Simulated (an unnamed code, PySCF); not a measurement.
Dimer: H2O (SMILES O) (first 3 atoms) with C2H2 (SMILES C#C); geometry from B3LYP-D3(BJ)/def2-TZVP.
(charge 0, multiplicity 1):
```xyz
7

O      0.0845    -0.3113    -0.1099
H      0.9437    -0.1383    -0.5090
H     -0.5401     0.2448    -0.5874
C     -0.0501    -0.1227     3.1020
C     -0.0834     0.0229     4.2910
H     -0.0188    -0.2459     2.0399
H     -0.1140     0.1477     5.3456
```

Counterpoise-corrected where a basis set is named; no monomer relaxation.

Cores are frozen in the correlated methods. CBS: X⁻³ extrapolation of the correlation energy, Hartree–Fock from the larger set.

Run with the unnamed code (Gaussian basis) for Hartree–Fock, density functionals and correlated methods; PySCF for the dispersion terms.

PBE/def2-TZVPPD gives -2.58 kcal/mol for the interaction energy.

Q: Where do these levels fall relative to PBE: PBE-D3(BJ)/def2-TZVPPD, r2SCAN/def2-TZVPPD, PBE0/def2-TZVPPD, wB97M-V/def2-TZVPPD, B2PLYP/def2-TZVPPD, MP2/CBS(aug-cc-pVTZ, aug-cc-pVQZ), MP2/CBS(aug-cc-pVTZ, aug-cc-pVQZ) + ΔCCSD(T)/aug-cc-pVTZ.

A: PBE-D3(BJ)/def2-TZVPPD -0.42; r2SCAN/def2-TZVPPD -0.02; PBE0/def2-TZVPPD -0.10; wB97M-V/def2-TZVPPD -0.19; B2PLYP/def2-TZVPPD 0.14; MP2/CBS(aug-cc-pVTZ, aug-cc-pVQZ) -0.20; MP2/CBS(aug-cc-pVTZ, aug-cc-pVQZ) + ΔCCSD(T)/aug-cc-pVTZ -0.25 kcal/mol. 1 of 7 lie above PBE; the widest gap is to PBE-D3(BJ)/def2-TZVPPD.

The unnamed code is a first-principles code.
